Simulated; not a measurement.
**Zinc-blende AlSb: smallest direct gap on the k points sampled by level of theory**

No measured gap is used here.

```csv
level (code),value (eV),cell (Å³/atom)
LDA+SOC,[?],28.87
PBE+SOC,1.41,28.87
RPBE,[?],28.87
PBEsol-D3(BJ),[?],28.30
rVV10,1.09,30.49
r²SCAN-D4,2.12,29.16
HSE06+SOC,2.19,28.87
Hartree–Fock,8.13,28.87
G0W0@PBE,2.35,28.87
```

### Question
What belongs in the gaps?

### Answer

- LDA+SOC, value (eV): 1.22
- RPBE, value (eV): 1.73
- PBEsol-D3(BJ), value (eV): 1.71

At these levels the smallest gap is indirect and lower: LDA+SOC 0.92, PBE+SOC 1.00, RPBE 1.28, PBEsol-D3(BJ) 1.09, r²SCAN-D4 1.49, HSE06+SOC 1.52, Hartree–Fock 6.56, G0W0@PBE 1.79 eV. Computed values are for a static lattice. Spin–orbit coupling is included only where a level's name says +SOC; with heavier elements it mostly lowers gaps and can invert bands.  Values are at the measured cell; PBEsol-D3(BJ) at the level's own equilibrium cell; rVV10 at the level's own equilibrium cell; r²SCAN-D4 at the level's own relaxed cell. Cutoffs and k meshes differ between the levels. The program's density-functional and Hartree–Fock values are scalar-relativistic unless marked +SOC, with PAW data made under PBE.
